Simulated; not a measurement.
Tetradymite Bi₂Te₃ was calculated with PBEsol (plane waves, PAW).

Settings: plane-wave cutoff 520 eV, 10×10×10 k mesh, Fermi–Dirac smearing 0.01 eV, scalar-relativistic PAW data made under PBE.

Response to compression and expansion:

Shape and atoms are relaxed at each volume.

| V (Å³/atom) | P (GPa) | direct gap at Γ (eV) | c (Å) | a (Å) |
|---|---|---|---|---|
| 32.244 | 1.71 | 0.182 | 29.782 | 4.330 |
| 32.916 | 0.78 | 0.193 | 30.028 | 4.357 |
| 33.588 | 0.00 | 0.215 | 30.310 | 4.381 |
| 34.259 | -0.60 | 0.257 | 30.670 | 4.399 |
| 34.931 | -1.01 | 0.326 | 31.104 | 4.410 |

The gap at Γ does not follow one straight line over these volumes.

Note: the cell comes from a level without a dispersion term, which matters for the spacing of layers, chains or molecules; the bulk modulus comes from volumes at which shape and atoms were relaxed.

Spin–orbit coupling is not included; in Bi₂Te₃ it is strong enough to invert the band edges at Γ, so these gaps and their trend with volume hold only for the scalar-relativistic level and not for the real material.

The program is a first-principles code.
